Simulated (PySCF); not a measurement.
# One shape, several levels: C3H9P (trimethylphosphine)

Aim: a comparison of 6 runs (B3LYP/6-31G*, BLYP/6-31G*, PBE0/6-31G*, TPSS/6-31G*, revPBE/6-31G*, wB97X/6-31G*) of C3H9P (trimethylphosphine). 

The calculation is run with PySCF 2.14.0.

## 1. The system as given

C3H9P has 13 atoms, charge 0, and is taken as a singlet. SMILES: `CP(C)C`. The shape is that of a GFN2-xTB optimisation.

Bond lengths: C1–P2 1.854 Å, P2–C3 1.854 Å, P2–C4 1.853 Å, C1–H5 1.088 Å, C1–H6 1.088 Å, C1–H7 1.090 Å, C3–H8 1.090 Å, C3–H9 1.088 Å, C3–H10 1.088 Å, C4–H11 1.088 Å, C4–H12 1.088 Å, C4–H13 1.090 Å. Some angles: C1–P2–C3 97.9°, C1–P2–C4 97.9°, C3–P2–C4 97.9°, P2–C1–H5 109.1°, P2–C1–H6 109.0°, P2–C1–H7 111.4°, P2–C3–H8 111.4°, P2–C3–H9 109.1°, P2–C3–H10 109.1°, P2–C4–H11 109.1°.

## 2. A single-point energy at B3LYP/6-31G(d) (spherical functions) (run 1)

File input.py:

```python
from pyscf import gto, dft

mol = gto.M(
    atom='''
C     -0.962929     2.679726    -1.097232
P      1.266362    -0.014797    -1.293933
C      2.240497    -0.079728     2.070044
C     -1.090712    -2.602342    -1.164298
H     -1.956963     2.862954    -2.888239
H      0.101327     4.407994    -0.766019
H     -2.328917     2.413861     0.420162
H      0.610325     0.004800     3.325483
H      3.294964    -1.808355     2.430320
H      3.475660     1.521192     2.442244
H     -0.106940    -4.400681    -0.998947
H     -2.172240    -2.613019    -2.911917
H     -2.370435    -2.371606     0.432332
''',
    charge=0,
    max_memory=1860,
    verbose=4,
    basis='6-31g*',
    spin=0,
    unit='bohr',
)

myscf = dft.RKS(mol, xc='b3lyp')
myscf.grids.level = 5
myscf.conv_tol = 1e-10
myscf.kernel()
if not myscf.converged:
    myscf = myscf.newton().run(myscf.mo_coeff, myscf.mo_occ)

e_tot = myscf.e_tot
print('E = %.10f Eh' % e_tot)
```

Started as:

```bash
$ OMP_NUM_THREADS=1 python input.py
```

Output:

```text
PySCF version 2.14.0

[... 79 lines left out ...]
converged SCF energy = -461.092767763355
E = -461.0927677634 Eh
```

It took 25 s on 1 thread of Intel Xeon at 2.70GHz, shared host; peak memory 0.4 GiB.

## 3. The energy at BLYP/6-31G(d) (spherical functions) (run 2)

File run.py:

```python
# CP(C)C
from pyscf import gto, dft

mol = gto.Mole()
mol.atom = '''
C       -0.509560       1.418050      -0.580630
P        0.670130      -0.007830      -0.684720
C        1.185620      -0.042190       1.095420
C       -0.577180      -1.377100      -0.616120
H       -1.035580       1.515010      -1.528390
H        0.053620       2.332610      -0.405360
H       -1.232410       1.277360       0.222340
H        0.322970       0.002540       1.759770
H        1.743620      -0.956940       1.286070
H        1.839240       0.804980       1.292380
H       -0.056590      -2.328740      -0.528620
H       -1.149500      -1.382750      -1.540920
H       -1.254380      -1.255000       0.228780
'''
mol.max_memory = 1860
mol.verbose = 3
mol.charge = 0
mol.basis = '6-31g*'
mol.build()

myscf = dft.RKS(mol)
myscf.xc = 'blyp'
myscf.conv_tol = 1e-10
myscf.grids.level = 5
myscf.kernel()
if not myscf.converged:
    myscf = myscf.newton().run(myscf.mo_coeff, myscf.mo_occ)

etot = myscf.e_tot
print('E(%s) = %.9f' % ('BLYP', etot))
```

Started as:

```bash
$ OMP_NUM_THREADS=1 python run.py
```

Output:

```text
converged SCF energy = -460.970915720992
E(BLYP) = -460.970915721
```

It took 26 s on 1 thread of Intel Xeon at 2.70GHz, shared host; peak memory 0.41 GiB.

Runs 3 to 5 aren't shown in full; the table further down has their settings and results.

## 4. The energy at wB97X/6-31G(d) (spherical functions) (run 6)

File input.py:

```python
# CP(C)C
from pyscf import gto, dft

mol = gto.M(
    atom='''
C       -0.509560       1.418050      -0.580630
P        0.670130      -0.007830      -0.684720
C        1.185620      -0.042190       1.095420
C       -0.577180      -1.377100      -0.616120
H       -1.035580       1.515010      -1.528390
H        0.053620       2.332610      -0.405360
H       -1.232410       1.277360       0.222340
H        0.322970       0.002540       1.759770
H        1.743620      -0.956940       1.286070
H        1.839240       0.804980       1.292380
H       -0.056590      -2.328740      -0.528620
H       -1.149500      -1.382750      -1.540920
H       -1.254380      -1.255000       0.228780
''',
    spin=0,
    charge=0,
    max_memory=1860,
    basis='6-31g*',
    verbose=3,
)

ks = dft.RKS(mol)
ks.xc = 'wb97x'
ks.conv_tol = 1e-10
ks.grids.level = 5
ks.kernel()
if not ks.converged:
    ks = ks.newton().run(ks.mo_coeff, ks.mo_occ)

etot = ks.e_tot
print('E(%s) = %.9f' % ('WB97X', etot))
```

Started as:

```bash
$ OMP_NUM_THREADS=1 python input.py
```

Output:

```text
converged SCF energy = -461.035894803067
E(WB97X) = -461.035894803
```

Wall time 35 s (1 thread of Intel Xeon at 2.70GHz, shared host); peak memory 0.4 GiB.

## 5. The series

```
run                                level  energy (Eh)  dipole moment (D)  HOMO energy (eV)  LUMO energy (eV)  wall time
  1   B3LYP/6-31G* (spherical functions)  -461.092768               1.34             -6.04              1.77       25 s
  2    BLYP/6-31G* (spherical functions)  -460.970916               1.35             -4.92              1.22       26 s
  3    PBE0/6-31G* (spherical functions)  -460.790410               1.41             -6.27              1.97       24 s
  4    TPSS/6-31G* (spherical functions)  -461.117773               1.41             -5.23              1.22       48 s
  5  revPBE/6-31G* (spherical functions)  -460.962780               1.43             -5.05              1.15       24 s
  6   wB97X/6-31G* (spherical functions)  -461.035895               1.38             -8.61              4.08       35 s
```

## 6. Results

```
            quantity          value
 run 6: total energy  -461.03589 Eh
run 6: dipole moment         1.38 D
  run 6: HOMO energy       -8.61 eV
  run 6: LUMO energy        4.08 eV
run 6: HOMO–LUMO gap       12.69 eV
```

In words: The dipole moment (its size) runs from 1.34 D (B3LYP/6-31G*) to 1.43 D (revPBE/6-31G*). The HOMO–LUMO gap runs from 6.14 eV (BLYP/6-31G*) to 12.69 eV (wB97X/6-31G*). Totals of different functionals can't be ranked against each other. All runs together took 3 min, the longest 48 s.
